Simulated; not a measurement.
Nudged elastic band run: BH₇NP

input.yaml

```yaml
crystal:
  periodic: [false, false, false]
  atoms:
    - { symbol: B, position_ang: [0.09967, -0.567566, 0.051339] }
    - { symbol: "N", position_ang: [0.027133, -0.669165, 1.45077] }
    - { symbol: H, position_ang: [-0.849426, -0.700467, 1.969511] }
    - { symbol: H, position_ang: [0.848487, -0.722524, 2.052269] }
    - { symbol: H, position_ang: [1.185711, -0.551067, -0.473517] }
    - { symbol: H, position_ang: [-0.930224, -0.510127, -0.576562] }
    - { symbol: P, position_ang: [-0.214831, 2.795651, 1.090471] }
    - { symbol: H, position_ang: [-1.546337, 2.262488, 1.046643] }
    - { symbol: H, position_ang: [-0.680551, 4.109803, 1.453255] }
    - { symbol: H, position_ang: [-0.030332, 2.411274, 2.46242] }
basis:
  gaussian: { orbitals: "6-31G*" }
hamiltonian:
  xc: revpbe
  dispersion: d4
neb:
  order_check: false
  images: 5
  f_tol: 0.03
  max_iterations: 60
  final_atoms:
    - { symbol: B, position_ang: [-0.15667245, 0.45428642, 0.23842224] }
    - { symbol: "N", position_ang: [-0.11396923, -0.01450795, 1.82822695] }
    - { symbol: H, position_ang: [0.0146957, -1.03232521, 1.93787817] }
    - { symbol: H, position_ang: [0.65479056, 0.45607709, 2.32593623] }
    - { symbol: H, position_ang: [0.92121963, 0.12443101, -0.22588766] }
    - { symbol: H, position_ang: [-1.10222381, -0.14118541, -0.24921484] }
    - { symbol: P, position_ang: [-0.41034476, 2.41225983, 0.14638368] }
    - { symbol: H, position_ang: [-1.49366682, 2.53724409, 1.09744955] }
    - { symbol: H, position_ang: [0.58197322, 2.81471708, 1.11954028] }
    - { symbol: H, position_ang: [-0.98650205, 0.24730305, 2.3078644] }
  initial_path:
    images:
      - { positions_ang: [[0.09967, -0.567566, 0.051339], [0.027133, -0.669165, 1.45077], [-0.849426, -0.700467, 1.969511], [0.848487, -0.722524, 2.052269], [1.185711, -0.551067, -0.473517], [-0.930224, -0.510127, -0.576562], [-0.214831, 2.795651, 1.090471], [-1.546337, 2.262488, 1.046643], [-0.680551, 4.109803, 1.453255], [-0.030332, 2.411274, 2.46242]] }
      - { positions_ang: [[0.06851054, -0.38803211, 0.04206991], [0.02233965, -0.43652175, 1.60806106], [-0.85259868, -0.54603642, 2.13433628], [0.86169482, -0.37271217, 2.1817806], [1.13532395, -0.37879369, -0.507391], [-0.96224137, -0.36003072, -0.57345501], [-0.24116167, 2.55265329, 0.94634458], [-1.57083382, 2.33169122, 0.81421817], [-0.48075453, 3.4642185, 1.65482982], [-0.0709789, 1.99186385, 2.22580459]] }
      - { positions_ang: [[0.03735107, -0.20849821, 0.03280082], [0.0175463, -0.2038785, 1.76535212], [-0.85577136, -0.39160584, 2.29916157], [0.87490265, -0.02290034, 2.31129219], [1.08493691, -0.20652039, -0.541265], [-0.99425874, -0.20993445, -0.57034802], [-0.26749234, 2.30965559, 0.80221816], [-1.59533065, 2.40089444, 0.58179334], [-0.28095805, 2.81863399, 1.85640463], [-0.11162579, 1.57245371, 1.98918918]] }
      - { positions_ang: [[0.00619161, -0.02896432, 0.02353173], [0.01275295, 0.02876475, 1.92264318], [-0.85894403, -0.23717526, 2.46398685], [0.88811047, 0.32691149, 2.44080379], [1.03454986, -0.03424708, -0.575139], [-1.02627611, -0.05983817, -0.56724103], [-0.29382301, 2.06665788, 0.65809175], [-1.61982747, 2.47009767, 0.34936851], [-0.08116158, 2.17304949, 2.05797945], [-0.15227269, 1.15304356, 1.75257377]] }
      - { positions_ang: [[-0.04809641, 0.13211926, 0.0951619], [-0.02948778, 0.01434051, 1.8911711], [-0.56773079, -0.50222525, 2.28861729], [0.81033717, 0.36996669, 2.4025146], [0.99677312, 0.01864561, -0.45872189], [-1.05159201, -0.08695392, -0.4612323], [-0.33266359, 2.18185853, 0.48752239], [-1.57777392, 2.49247981, 0.59872886], [0.13988335, 2.38693869, 1.74516639], [-0.43034914, 0.85113006, 1.93767064]] }
      - { positions_ang: [[-0.10238443, 0.29320284, 0.16679207], [-0.0717285, -8.372e-05, 1.85969903], [-0.27651754, -0.76727523, 2.11324773], [0.73256386, 0.41302189, 2.36422542], [0.95899637, 0.07153831, -0.34230477], [-1.07690791, -0.11406966, -0.35522357], [-0.37150418, 2.29705918, 0.31695303], [-1.53572037, 2.51486195, 0.8480892], [0.36092829, 2.60082788, 1.43235334], [-0.70842559, 0.54921655, 2.12276752]] }
      - { positions_ang: [[-0.15667245, 0.45428642, 0.23842224], [-0.11396923, -0.01450795, 1.82822695], [0.0146957, -1.03232521, 1.93787817], [0.65479056, 0.45607709, 2.32593623], [0.92121963, 0.12443101, -0.22588766], [-1.10222381, -0.14118541, -0.24921484], [-0.41034476, 2.41225983, 0.14638368], [-1.49366682, 2.53724409, 1.09744955], [0.58197322, 2.81471708, 1.11954028], [-0.98650205, 0.24730305, 2.3078644]] }
```

Launched with:

```bash
$ dft run input.yaml --threads 1 --pin off --max-ram 2048MiB --backend cpu --events-out ev --progress --plain --runs-dir out
```

Output, in part (warnings, iteration lines, the closing report on the highest movable image, with atoms numbered from 0):

```
NEB end point (image 0): max|allowed force component| = 2.599e-2 eV/Å (the criterion of neb.relax_end_points is 1.000e-2)
NEB end point (image 6): max|allowed force component| = 2.340e-2 eV/Å (the criterion of neb.relax_end_points is 1.000e-2)
NEB iter   1: max|band force component| = 1.358e1 eV/Å  barrier→ = 5.4890 eV  barrier← = 5.6206 eV  Δτ_max = 0.2000 Å  (183 SCF iters)
NEB iter   2: max|band force component| = 4.097e0 eV/Å  barrier→ = 2.8968 eV  barrier← = 3.0284 eV  Δτ_max = 0.2000 Å  (164 SCF iters)
NEB iter   3: max|band force component| = 4.632e0 eV/Å  barrier→ = 1.9676 eV  barrier← = 2.0992 eV  Δτ_max = 0.1007 Å  (147 SCF iters)
NEB iter   4: max|band force component| = 1.300e0 eV/Å  barrier→ = 1.7708 eV  barrier← = 1.9024 eV  Δτ_max = 0.2000 Å  (139 SCF iters)
NEB iter   5: max|band force component| = 9.238e-1 eV/Å  barrier→ = 1.9769 eV  barrier← = 2.1085 eV  Δτ_max = 0.1908 Å  (136 SCF iters)
NEB iter   6: max|band force component| = 1.495e0 eV/Å  barrier→ = 2.1502 eV  barrier← = 2.2818 eV  Δτ_max = 0.1000 Å  (139 SCF iters)
NEB iter   7: max|band force component| = 9.350e-1 eV/Å  barrier→ = 2.1608 eV  barrier← = 2.2924 eV  Δτ_max = 0.1009 Å  (138 SCF iters)
NEB iter   8: max|band force component| = 2.021e0 eV/Å  barrier→ = 2.0898 eV  barrier← = 2.2214 eV  Δτ_max = 0.0499 Å  (143 SCF iters)
NEB iter   9: max|band force component| = 2.104e0 eV/Å  barrier→ = 1.8456 eV  barrier← = 1.9772 eV  Δτ_max = 0.0489 Å  (138 SCF iters)
NEB iter  10: max|band force component| = 1.902e0 eV/Å  barrier→ = 1.6179 eV  barrier← = 1.7495 eV  Δτ_max = 0.1001 Å  (140 SCF iters)
NEB iter  11: max|band force component| = 1.692e0 eV/Å  barrier→ = 1.2129 eV  barrier← = 1.3445 eV  Δτ_max = 0.2000 Å  (139 SCF iters)
NEB iter  12: max|band force component| = 3.033e0 eV/Å  barrier→ = 0.7913 eV  barrier← = 0.9229 eV  Δτ_max = 0.1002 Å  (136 SCF iters)
NEB iter  13: max|band force component| = 9.063e-1 eV/Å  barrier→ = 0.7067 eV  barrier← = 0.8383 eV  Δτ_max = 0.1722 Å  (133 SCF iters)
NEB iter  14: max|band force component| = 6.934e-1 eV/Å  barrier→ = 0.6400 eV  barrier← = 0.7716 eV  Δτ_max = 0.1993 Å  (136 SCF iters)
NEB iter  15: max|band force component| = 1.038e0 eV/Å  barrier→ = 0.5612 eV  barrier← = 0.6927 eV  CI = image 4  Δτ_max = 0.1964 Å  (132 SCF iters)
NEB iter  16: max|band force component| = 2.269e0 eV/Å  barrier→ = 0.6773 eV  barrier← = 0.8089 eV  CI = image 4  Δτ_max = 0.1003 Å  (132 SCF iters)
NEB iter  17: max|band force component| = 2.187e0 eV/Å  barrier→ = 0.8515 eV  barrier← = 0.9831 eV  CI = image 4  Δτ_max = 0.1996 Å  (134 SCF iters)
NEB iter  18: max|band force component| = 2.165e0 eV/Å  barrier→ = 1.1615 eV  barrier← = 1.2930 eV  CI = image 4  Δτ_max = 0.1981 Å  (135 SCF iters)
NEB iter  19: max|band force component| = 1.715e0 eV/Å  barrier→ = 1.3884 eV  barrier← = 1.5200 eV  CI = image 4  Δτ_max = 0.2000 Å  (138 SCF iters)
NEB iter  20: max|band force component| = 9.302e-1 eV/Å  barrier→ = 1.5065 eV  barrier← = 1.6381 eV  CI = image 4  Δτ_max = 0.2000 Å  (132 SCF iters)
NEB iter  21: max|band force component| = 4.855e-1 eV/Å  barrier→ = 1.5925 eV  barrier← = 1.7241 eV  CI = image 4  Δτ_max = 0.1643 Å  (131 SCF iters)
NEB iter  22: max|band force component| = 3.388e-1 eV/Å  barrier→ = 1.5360 eV  barrier← = 1.6676 eV  CI = image 4  Δτ_max = 0.1520 Å  (131 SCF iters)
NEB iter  23: max|band force component| = 3.302e-1 eV/Å  barrier→ = 1.5185 eV  barrier← = 1.6501 eV  CI = image 4  Δτ_max = 0.1346 Å  (134 SCF iters)
NEB iter  24: max|band force component| = 1.242e-1 eV/Å  barrier→ = 1.5090 eV  barrier← = 1.6406 eV  CI = image 4  Δτ_max = 0.1164 Å  (133 SCF iters)
NEB iter  25: max|band force component| = 1.729e-1 eV/Å  barrier→ = 1.5081 eV  barrier← = 1.6397 eV  CI = image 4  Δτ_max = 0.0585 Å  (133 SCF iters)
NEB iter  26: max|band force component| = 1.470e-1 eV/Å  barrier→ = 1.5032 eV  barrier← = 1.6348 eV  CI = image 4  Δτ_max = 0.0313 Å  (138 SCF iters)
NEB iter  27: max|band force component| = 8.035e-2 eV/Å  barrier→ = 1.5025 eV  barrier← = 1.6341 eV  CI = image 4  Δτ_max = 0.0291 Å  (132 SCF iters)
NEB iter  28: max|band force component| = 3.448e-2 eV/Å  barrier→ = 1.5016 eV  barrier← = 1.6332 eV  CI = image 4  Δτ_max = 0.0408 Å  (131 SCF iters)
NEB iter  29: max|band force component| = 2.385e-2 eV/Å  barrier→ = 1.5014 eV  barrier← = 1.6330 eV  CI = image 4  Δτ_max = 0.0000 Å  (261 SCF iters)
Total energy: -11565.22157566 eV, -425.0140537169 hartree
Atom 0 at     0.033841     0.198554     0.364467 Å, force     0.000369    -0.019331     0.005917 eV/Å
Atom 1 at    -0.028647    -0.250423     1.848992 Å, force     0.002632     0.021317    -0.002988 eV/Å
Atom 2 at    -0.797276    -0.840561     2.163549 Å, force    -0.000669    -0.007172    -0.003960 eV/Å
Atom 3 at     0.837152    -0.405744     2.363209 Å, force     0.001410    -0.005128    -0.002839 eV/Å
Atom 4 at     1.147678     0.312534    -0.088829 Å, force     0.002933     0.004103     0.002119 eV/Å
Atom 5 at    -0.856320    -0.222739    -0.334915 Å, force    -0.005103    -0.002066    -0.000950 eV/Å
Atom 6 at    -0.543555     2.351598     0.344264 Å, force     0.003947    -0.000720    -0.005884 eV/Å
Atom 7 at    -1.781380     2.523266     1.052564 Å, force    -0.005365     0.003764     0.002707 eV/Å
Atom 8 at     0.250040     3.074871     1.298597 Å, force     0.001489     0.002434     0.004771 eV/Å
Atom 9 at    -0.352233     1.116944     1.514702 Å, force    -0.001643     0.002799     0.001106 eV/Å
Dipole moment:    -0.013551    -0.227241     0.609258 e Å
```

The forces met the threshold. Neighbouring images differ by up to 1.5 eV, so the band resolves the path poorly. A vibrational analysis at the climbing image gives one clearly imaginary mode, 1153i cm⁻¹: a first-order saddle point. The orbitals stay closed-shell, which can raise the energy where a bond breaks towards radicals; this wasn't checked here.

Final band (atoms are numbered from 1 in the order of the input):

```csv
image,path coordinate (Å),energy (kcal/mol),P7–H10 (Å),B1–P7 (Å),N2–H10 (Å)
0,0.00,0.0,1.44,3.53,3.24
1,1.16,0.6,1.43,3.74,3.10
2,2.31,0.9,1.43,3.89,2.88
3,3.47,5.0,1.43,3.08,2.31
4,4.62,34.6,1.71,2.23,1.44
5,5.80,-1.0,2.79,1.98,1.03
6,6.98,-3.0,3.11,1.98,1.03
```

The run took 4.6 min on 1 thread of Arm Neoverse V1, with other jobs on the host, peak memory 0.12 GiB.
